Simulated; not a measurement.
The same path of BFH$_{3}$N (6 atoms, charge 0, multiplicity 1) was run twice with different band settings. Lost on the way: B1–H2, B1–F3. Made: H2–F3.

These are results of RKS B3LYP-D4/def2-SVP, not measurements.

Relaxed end points:

```xyz
6
Properties=species:S:1:pos:R:3
B 0.109 -0.022 0.107
H 0.150 -0.463 1.231
F 1.233 0.454 -0.446
N -1.079 0.004 -0.621
H -1.955 -0.342 -0.251
H -1.137 0.370 -1.566
```

```xyz
6
Properties=species:S:1:pos:R:3
B -0.585 -0.242 0.266
H 1.237 -0.002 0.690
F 2.068 0.324 0.347
N -1.546 -0.073 -0.690
H -2.519 -0.346 -0.560
H -1.334 0.338 -1.599
```

Common settings: spring 5.0 eV/Å²; optimiser quadratic models (default); start path through a guess of the saddle point; force threshold 0.05 eV/Å; iteration limit 60; end points relaxed.

| run | movable images | climbing image |
| --- | --- | --- |
| 1 | 7 | yes |
| 2 | 8 | no |

(1) What does each run give, and how far can it be trusted?

Answers

(1) Run 1: converged after 18 iterations, highest image 4.706 eV above the first end. Neighbouring images differ by up to 1.8 eV, so the band resolves the path poorly. A vibrational analysis at the climbing image gives one clearly imaginary mode, 848i cm⁻¹: a first-order saddle point.
Run 2: converged after 24 iterations, highest image 4.706 eV above the first end. Neighbouring images differ by up to 1.8 eV, so the band resolves the path poorly. No image climbed, so the highest image needn't sit at the top of the path.
The orbitals stay closed-shell, which can raise the energy where a bond breaks towards radicals; this wasn't checked here.

Wall-clock times: B3LYP-D4/def2-SVP relaxation (2 runs, 6 atoms), 5.2 to 28 s each; B3LYP-D4/def2-SVP vibrational analysis, 34 s; B3LYP-D4/def2-SVP path search (2 runs, 6 atoms), 2.7 to 3.9 min each. They ran on one thread of Arm Neoverse V1. Launch command: `dft run input.yaml --threads 1 --pin off --max-ram 2048MiB --backend cpu --events-out ev --progress --plain --runs-dir out`. This isn't a like-for-like benchmark. The hosts were shared with other jobs. The program was a development build.
